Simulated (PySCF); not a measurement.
# AlH (SMILES [AlH]) at wB97M-V/pcseg-1 (nlc grid 1)

Aim: the vertical singlet–triplet gap of AlH at wB97M-V/pcseg-1 (nlc grid 1), from 2 runs. The job is set up through a Python script.

The calculation is run with PySCF 2.14.0.

### Step 1. Starting point

AlH: 2 atoms, total charge 0, spin state singlet. SMILES: `[AlH]`. Geometry: a GFN2-xTB relaxation, a rough one for these elements and not checked as a minimum.

Bond lengths: Al1–H2 1.613 Å.

### Step 2. A single-point energy at wB97M-V/pcseg-1 (nlc grid 1)

run.py

```python
from pyscf import gto, dft

system = gto.Mole()
system.atom = [
    ('Al', (0.000000, 0.000000, 0.000000)),
    ('H', (0.000000, 0.000000, 1.613470)),
]
system.verbose = 3
system.basis = 'pcseg-1'
system.max_memory = 1860
system.build()

mf = dft.RKS(system)
mf.xc = 'wb97m-v'
mf.grids.level = 4
mf.conv_tol = 1e-10
mf.nlcgrids.level = 1
mf.kernel()
if not mf.converged:
    mf = mf.newton().run(mf.mo_coeff, mf.mo_occ)

energy = mf.e_tot
print('E = %.10f Eh' % energy)
```

The run is started by

```sh
$ OMP_NUM_THREADS=1 python run.py
```

What it wrote:

```text
converged SCF energy = -242.939233241372
E = -242.9392332414 Eh
```

Wall time 3.6 s (1 thread of Arm Neoverse V2, shared host); peak memory 0.16 GiB.

### Step 3. The triplet

input.py

```python
from pyscf import gto, dft

mol = gto.Mole()
mol.atom = [
    ('Al', (0.000000, 0.000000, 0.000000)),
    ('H', (0.000000, 0.000000, 1.613470)),
]
mol.spin = 2
mol.basis = 'pcseg-1'
mol.max_memory = 1860
mol.verbose = 4
mol.build()

ks = dft.UKS(mol)
ks.xc = 'wb97m-v'
ks.conv_tol = 1e-10
ks.grids.level = 4
ks.nlcgrids.level = 1
ks.kernel()
if not ks.converged:
    ks = ks.newton().run(ks.mo_coeff, ks.mo_occ)

etot = ks.e_tot
print(f'total energy: {etot:.8f} hartree')
```

The run is started by

```sh
$ OMP_NUM_THREADS=1 python input.py
```

What it wrote:

```text
PySCF version 2.14.0

[INPUT] num. atoms = 2
[INPUT] num. electrons = 14
[INPUT] charge = 0
[INPUT] spin (= nelec alpha-beta = 2S) = 2
[INPUT] symmetry False subgroup None
[INPUT] Mole.unit = angstrom
[INPUT] Symbol           X                Y                Z      unit          X                Y                Z       unit  Magmom
[INPUT]  1 Al     0.000000000000   0.000000000000   0.000000000000 AA    0.000000000000   0.000000000000   0.000000000000 Bohr   0.0
[INPUT]  2 H      0.000000000000   0.000000000000   1.613470000000 AA    0.000000000000   0.000000000000   3.049016410202 Bohr   0.0

nuclear repulsion = 4.26367006635388
number of shells = 5
number of NR pGTOs = 51
number of NR cGTOs = 23
basis = pcseg-1
ecp = {}

[... 42 lines left out ...]
[... the frontier-level lines of each cycle are left out ...]
[... 3 lines left out ...]
[... 42 lines left out ...]
converged SCF energy = -242.86528699655  <S^2> = 2.0026534  2S+1 = 3.0017684
total energy: -242.86528700 hartree
```

Wall time 5.1 s (1 thread of Arm Neoverse V2, shared host); peak memory 0.17 GiB.

### Step 4. Outcome

Level: wB97M-V/pcseg-1 (nlc grid 1).

```
                                        quantity          value
                           singlet: total energy  -242.93923 Eh
                          singlet: dipole moment         0.16 D
                            singlet: HOMO energy       -7.62 eV
                            singlet: LUMO energy       -0.11 eV
                          singlet: HOMO–LUMO gap        7.51 eV
                           triplet: total energy  -242.86529 Eh
                          triplet: dipole moment         0.62 D
     triplet: HOMO energy (highest over α and β)       -5.63 eV
      triplet: LUMO energy (lowest over α and β)       -1.80 eV
                                   triplet: ⟨S²⟩          2.003
vertical energy of the triplet above the singlet       2.012 eV
```

What this shows: At this shape the triplet lies 2.01 eV (194 kJ/mol) above the singlet.
